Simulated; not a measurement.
A nudged elastic band was laid between two geometries of H2 + H5NOSi (10 atoms, charge 0, multiplicity 1).

These are results of RKS PBE0-D4/def2-SVP, not measurements.

```yaml
movable_images: 5
climbing_image: yes
spring: 5.0 eV/Å²
optimiser: quadratic models (default)
start_path: through a guess of the saddle point
force_threshold: 0.05 eV/Å
iteration_limit: 60
end_points: relaxed
```

First end point:

```xyz
10
Properties=species:S:1:pos:R:3
Si -0.570 -0.307 -0.316
O 0.914 0.254 0.219
H -0.217 -1.592 -0.973
H -1.506 -0.473 0.837
N -1.410 0.701 -1.425
H 2.307 -0.855 1.911
H 2.714 -1.107 2.506
H 0.906 1.082 0.709
H -1.061 0.901 -2.354
H -2.077 1.397 -1.114
```

Last end point:

```xyz
10
Properties=species:S:1:pos:R:3
Si -0.820 -0.683 0.373
O 1.932 0.718 -0.206
H 0.115 -1.768 -0.066
H -2.173 -1.277 0.597
N -0.969 0.523 -0.851
H 2.214 -0.181 -0.412
H -0.315 -0.231 1.720
H 1.939 0.744 0.758
H -0.123 1.056 -1.036
H -1.800 1.101 -0.877
```

Problem. What changes between the two ends?

Solution. Bonds broken: Si1–O2, H6–H7. Bonds formed: Si1–H7, O2–H6. H2 + H5NOSi becomes H2O + H5NSi.

Problem. What energy profile does the band end with?

Solution. It converged. The highest image is number 4 of 0 to 6, 2.04 eV above the first end and 1.50 eV above the last; the last end lies 0.55 eV above the first. Neighbouring images differ by up to 1.6 eV, so the band resolves the path poorly. A vibrational analysis at the climbing image gives one clearly imaginary mode, 1333i cm⁻¹: a first-order saddle point. The orbitals stay closed-shell, which can raise the energy where a bond breaks towards radicals; this wasn't checked here.

| image | path coordinate (Å) | energy (eV) | Si1–O2 (Å) | H6–H7 (Å) | Si1–H7 (Å) |
| --- | --- | --- | --- | --- | --- |
| 0 | 0.00 | 0.00 | 1.67 | 0.76 | 4.40 |
| 1 | 1.07 | 0.00 | 1.67 | 0.76 | 4.09 |
| 2 | 2.14 | 0.04 | 1.67 | 0.76 | 3.45 |
| 3 | 3.21 | 0.46 | 1.69 | 0.77 | 2.55 |
| 4 | 4.29 | 2.04 | 1.91 | 1.04 | 1.80 |
| 5 | 6.12 | 0.57 | 3.02 | 2.51 | 1.50 |
| 6 | 7.95 | 0.55 | 3.14 | 3.31 | 1.51 |

Problem. What is the geometry of the highest image?

Solution. 
```xyz
10
Properties=species:S:1:pos:R:3
Si -0.234 -0.551 0.084
O 1.486 0.276 0.025
H 0.189 -1.795 -0.616
H -1.450 -0.864 0.911
N -0.925 0.766 -0.810
H 1.306 -0.274 1.090
H 0.628 -0.844 1.635
H 1.410 1.235 0.138
H -0.476 1.195 -1.611
H -1.933 0.857 -0.847
```

Time of the run: 4.1 min on 2 threads of Intel(R) Xeon(R) Platinum 8488C (Sapphire Rapids) (shared host), peak memory 0.16 GiB.
